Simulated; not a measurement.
Molecule: sodium chloride, NaCl (charge 0, singlet). SMILES: [Cl][Na]
Geometry from a B3LYP-D3(BJ)/def2-TZVP optimisation:
```xyz
2

Na     0.0000     0.0000    -1.4348
Cl     0.0000     0.0000     0.9284
```

Wanted: vertical triplet-singlet gap, E(triplet) - E(singlet), in eV. Set-up: open shells spin-unrestricted; six Cartesian d functions in 6-31G* and its kin unless marked 5d; spin-orbit terms left out; non-relativistic; each state is the SCF solution reached for its charge and spin. First-principles rows: single points at B3LYP-D3(BJ) geometries. Levels can end on unlike triplets.

```tsv
species	coefficient	E at PBE/6-31G*, Eh	E at PBE/def2-TZVPD, Eh
charge 0, triplet	+1	-622.05777	-622.10166
charge 0, singlet	-1	-622.22283	-622.27018
```

 1 Eh = 27.2114 eV.

Question: Work the quantity out at each level.

Answer: 
- PBE/6-31G*: the sum of coefficient times E is 0.16506 Eh, or 4.492 eV. Result: 4.49 eV.
- PBE/def2-TZVPD: the sum of coefficient times E is 0.16852 Eh, or 4.586 eV. Result: 4.59 eV.
